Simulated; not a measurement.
Input for the program: U-PBE/cc-pVTZ on NO, 2S+1 = 2, a point of a bond scan (R = 2.290 Å).

Input:
```yaml
crystal:
  periodic: [false, false, false]
  atoms:
    - {symbol: N, position_ang: [-0.00000000, -0.00000000, -0.61062682]}
    - {symbol: O, position_ang: [0.00000000, 0.00000000, 1.67922374]}
basis:
  gaussian:
    orbitals: cc-pVTZ
hamiltonian:
  xc: {name: PBE}
magnetization: {spin_polarized: true, initial_magnetization: 1}
```

### Question
What total energy does the run end on?

### Answer
-129.5545 hartree. Its determinant has ⟨S²⟩ = 2.35, a mixture of spin states.
